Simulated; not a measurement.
Species: selenium atom, Se (charge 0, triplet).

Property: electron affinity (to the doublet state of charge -1; a negative value means that the extra electron is unbound and the number depends on the basis; each state is the SCF solution reached for its spin), in eV. Valence correlation only, unless marked. Open shells are spin-unrestricted. No spin-orbit coupling. Frozen are the shells of the preceding noble gas and the d and f shells that filled before the atom's block. Non-relativistic. Anions need diffuse functions: aug- sets have them; def2-D sets add few. CBS(X,Y): correlation extrapolated as X^-3; Hartree-Fock from the larger set.

CCSD(T)/CBS(aug-cc-pVTZ,aug-cc-pVQZ) gives 2.10 eV.

Task: Another calculation gave 2.15 eV. Which level was it?
(A) CAM-B3LYP/def2-TZVPD
(B) BHLYP/def2-TZVPD
(C) SVWN5/def2-TZVPD

Result: A, CAM-B3LYP/def2-TZVPD. The others give 1.98 (BHLYP), 2.38 (SVWN5) eV.
